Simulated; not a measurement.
Start from `COC(N)N` and change one atom or group to get `COC(N)O`.

PBE0-D4/def2-TZVP geometries, multiplicity 1. Each molecule was computed in one conformer, which needn't be the lowest.

```tsv
property	`COC(N)N`
size of the dipole moment (PBE/def2-TZVPP) / D	0.32
LUMO energy (ωB97M-V/def2-TZVPP) / eV	2.54
LUMO energy (PBE0/def2-TZVPP) / eV	1.16
HOMO energy (ωB97M-V/def2-TZVPP) / eV	-9.66
HOMO energy (B3LYP/def2-TZVPP) / eV	-6.97
HOMO energy (PBE/def2-TZVPP) / eV	-5.67
```

(1) What does the change do to each property? (Best estimate.)

## Answers

(1) The calculation gave: 
```csv
property,`COC(N)O`,shift
size of the dipole moment (PBE/def2-TZVPP) / D,1.03,0.71
LUMO energy (ωB97M-V/def2-TZVPP) / eV,2.64,0.10
LUMO energy (PBE0/def2-TZVPP) / eV,1.24,0.08
HOMO energy (ωB97M-V/def2-TZVPP) / eV,-10.13,-0.47
HOMO energy (B3LYP/def2-TZVPP) / eV,-7.46,-0.49
HOMO energy (PBE/def2-TZVPP) / eV,-6.11,-0.44
```

With PBE0 the HOMO falls by 0.47 eV and the LUMO rises by 0.08 eV, so the gap widens by about 0.55 eV. PBE moves the HOMO by -0.44 eV and ωB97M-V by -0.47 eV. Dipoles are sizes alone; their direction can turn.

B3LYP here is the variant with VWN-RPA as its local correlation; programs differ in this.

Positive LUMOs are unbound, so they and the gaps depend on the basis.

Wall times of runs on species here (12 to 13 atoms): PBE0-D4/def2-TZVPP single point (2 runs), 1.7 to 1.9 s each; wB97M-V/def2-TZVPP single point (2 runs), 6.5 s each; PBE0-D4/def2-TZVP relaxation (2 runs), 15 to 17 s each. They ran on 4 threads of Intel Xeon Platinum 8488C. The hosts were shared, so the times are rough. The program was a development build.
